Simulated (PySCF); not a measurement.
Molecule: `c1(Cl)cscn1`, C$_{3}$H$_{2}$ClNS.

Geometry:
```json
{"atom": "Cl1", "x (Å)": "-2.506", "y (Å)": "1.876", "z (Å)": "0.618"}
{"atom": "C2", "x (Å)": "-1.189", "y (Å)": "0.776", "z (Å)": "0.613"}
{"atom": "C3", "x (Å)": "-1.333", "y (Å)": "-0.587", "z (Å)": "0.669"}
{"atom": "S4", "x (Å)": "0.222", "y (Å)": "-1.310", "z (Å)": "0.640"}
{"atom": "C5", "x (Å)": "0.926", "y (Å)": "0.265", "z (Å)": "0.558"}
{"atom": "N6", "x (Å)": "0.080", "y (Å)": "1.249", "z (Å)": "0.551"}
{"atom": "H7", "x (Å)": "-2.251", "y (Å)": "-1.167", "z (Å)": "0.724"}
{"atom": "H8", "x (Å)": "2.010", "y (Å)": "0.391", "z (Å)": "0.516"}
```

Spin–spin couplings on one PBE0-D3(BJ)/def2-SVP geometry, PySCF 2.14.0 with density-fitted response routines, gas phase, non-relativistic, equivalent pairs averaged; isotopes $^{13}$C, $^{1}$H, $^{33}$S, $^{15}$N; functional B3LYP.

Question: How do the couplings (Hz) change with the basis set? Times are CPU seconds on shared hosts with different chips, so compare them loosely. Far from the basis limit: pcJ-0, 6-31G*, def2-TZVP, cc-pVTZ.

Answer: 
```tsv
basis set	functions	$^{1}J$(C5,H8)	$^{1}J$(C3,H7)	$^{1}J$(C2,C3)	$^{1}J$(S4,C5)	$^{1}J$(C3,S4)	$^{1}J$(C5,N6)	$^{1}J$(C2,N6)	core-s
pcJ-0	92	205.1	190.3	55.5	-41.3	-30.6	12.1	7.7	16
6-31G*	96	215.7	196.8	94.6	-14.5	-7.8	-8.1	-9.5	16
pcJ-1	190	230.0	208.0	85.7	-24.8	-17.6	0.3	-0.7	31
def2-TZVP	210	217.4	195.7	84.7	-22.2	-15.6	2.2	0.5	47
cc-pVTZ	216	208.9	187.9	100.2	-22.5	-16.0	-2.9	-0.5	52
```

The Fermi-contact term samples the wavefunction at the nucleus, which is why sets with added tight s functions (names with J) are made for couplings.
